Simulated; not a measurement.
Relaxed structures of C2H3S2 (charge +1), singlet (PBE0-D4/def2-TZVP; forces vanish, vibrations not checked; lower isomers may exist, and structures with a doubtful reference or unclear bonds are left out; Å). Program: an electronic-structure code. Basis: def2-TZVPP. Cores are frozen in the correlated methods.

Rank them by CCSD(T) energy, lowest first, and give each one's height above the lowest. Links in brackets join atoms within 1.22 times the sum of their covalent radii (1.1 for two metals). (An estimate is asked for; the value comes from the calculation.)
A.
C₂H₃S₂ ([CH2][C][S][SH]), total charge +1
```
7
angstrom
S -0.3704 1.8096 0.1271
C 0.2615 -0.9178 0.6929
C 0.0065 0.3068 0.3770
S 0.3471 2.2718 -1.7464
H -0.4424 -1.7146 0.4507
H 1.1862 -1.1818 1.2068
H -0.1356 3.5264 -1.6243
```
B.
C₂H₃S₂ ([S][CH][CH][SH]), total charge +1
```
7
angstrom
S 0.0496 -2.0064 1.2753
C -0.2305 -0.8576 0.1750
C 0.3931 0.4247 0.3185
S 0.2361 1.7175 -0.6823
H -0.8839 -1.0177 -0.6840
H 1.0459 0.5827 1.1764
H -0.6104 1.1568 -1.5789
```
C.
C₂H₃S₂ ([SH][C][CH][SH]), total charge +1
```
7
angstrom
S 0.8060 -1.9120 1.2619
C -0.3262 -0.9855 0.3621
C -0.1493 0.1910 -0.1684
S -0.0668 1.7079 -0.5969
H -1.3145 -1.4152 0.1770
H -0.0220 -2.9552 1.4422
H 0.4160 1.5671 -1.8661
```

Computed: B (0.00 kcal/mol), A (5.46 kcal/mol), C (8.58 kcal/mol). Heights count from the lowest.

The T1 diagnostic stays at or below 0.022. The restricted Hartree–Fock reference is unstable towards an unrestricted one at one or more of these structures.

For scale, one of the runs: CCSD(T)/def2-TZVPP, 188 basis functions, launched by `dft run in.yaml --threads 2 --pin off --events-out ev --progress --plain --max-ram 4352MiB`. Hardware: 2 CPU threads of an Arm Neoverse V2, shared host. Wall time 48 s; peak host memory 1.9 GiB.
